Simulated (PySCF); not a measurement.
dimethylamine (C₂H₇N), SMILES CNC. Atoms are numbered in the order given.

```xyz
10

C      0.0201    -0.2223     1.2121
N     -0.1470     0.5620     0.0000
C      0.0201    -0.2223    -1.2121
H      0.9791    -0.7642     1.2649
H     -0.7797    -0.9642     1.2771
H     -0.0569     0.4263     2.0857
H      0.5033     1.3376     0.0000
H      0.9791    -0.7642    -1.2649
H     -0.0569     0.4263    -2.0857
H     -0.7797    -0.9642    -1.2771
```

Geometry: B3LYP-D3(BJ)/def2-TZVP.

Method: CAM-B3LYP/def2-TZVPD in PySCF.

Atomic charges (e):

| atom | meta-Löwdin | IAO |
|---|---|---|
| C1 | -0.23 | (withheld) |
| N2 | -0.35 | (withheld) |
| C3 | -0.23 | (withheld) |
| H4 | 0.08 | (withheld) |
| H5 | 0.11 | (withheld) |
| H6 | 0.11 | (withheld) |
| H7 | 0.21 | (withheld) |
| H8 | 0.08 | (withheld) |
| H9 | 0.11 | (withheld) |
| H10 | 0.11 | (withheld) |

Question: What belongs in the gaps? (The exact figures need the calculation; the answer reports its results.)

Answer: 
- C1, IAO: -0.30
- N2, IAO: -0.43
- C3, IAO: -0.30
- H4, IAO: 0.10
- H5, IAO: 0.14
- H6, IAO: 0.14
- H7, IAO: 0.24
- H8, IAO: 0.10
- H9, IAO: 0.14
- H10, IAO: 0.14
